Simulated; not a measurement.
# Structure relaxation of Ta₃Ru

Computed with DFT PBE, scalar-relativistic, plane waves, PAW. Cutoff 420 eV, Γ-centred k mesh, Gaussian smearing, no spin polarisation in the final step.

Ta₃Ru was placed on the TiAl3 (D0_22) structure type (I4/mmm, No. 139), with Ru in place of Ti, Ta in place of Al, at a guessed volume.

```
Ta Ru
1.0
    -1.95609    1.95609    4.36944
     1.95609   -1.95609    4.36944
     1.95609    1.95609   -4.36944
Ta Ru
3 1
Cartesian
  0.0000 0.0000 4.3694
  1.9561 0.0000 2.1847
  0.0000 1.9561 2.1847
  0.0000 0.0000 0.0000
```

Cell and atoms relax at zero pressure; the relaxation can't lower the symmetry of the start. After a coarse first stage the cell is made exact in the group found at 0.06 Å.

Formation energies are uncorrected and refer to the elements' standard structures at the same level.

Problem. Which crystal results?

Solution. It keeps I4/mmm (No. 139). The result has the TiAl3 (D0_22) structure. Conventional cell: a = 3.860 Å, c = 9.318 Å. Around Ta on Wyckoff site b (1 atom of the primitive cell) lie 4 Ru at 2.73 Å and 8 Ta at 3.03 Å; Ta on Wyckoff site d (2 atoms of the primitive cell) has 4 Ta at 2.73 Å, 4 Ru at 3.03 Å and 4 Ta at 3.03 Å; Ru is coordinated by 4 Ta at 2.73 Å and 8 Ta at 3.03 Å.

Space group I4/mmm (No. 139). a = 3.860 Å, b = 3.860 Å, c = 9.318 Å, α = 90.00°, β = 90.00°, γ = 90.00°
| atom | site | symmetry | x | y | z |
| --- | --- | --- | --- | --- | --- |
| Ta | 2b | 4/mmm | 0.5000 | 0.5000 | 0.0000 |
| Ta | 4d | -4m2 | 0.5000 | 0.0000 | 0.2500 |
| Ru | 2a | 4/mmm | 0.0000 | 0.0000 | 0.0000 |

Problem. What are its volume, energy, density and gap?

Solution. The volume per atom is 17.36 Å³. The density is 15.40 g/cm³, the energy over the elements is -0.01 eV/atom and the gap on the 16×16×16 mesh is 0 eV (a metal).

The final run used a 16×16×16 mesh on its 4-atom cell and 0.10 eV smearing. For metals, differences of a few meV/atom aren't resolved. Spin–orbit coupling is left out. A structure relaxed within its symmetry needn't be a true minimum. The steps took about 2.1 core-minutes in all.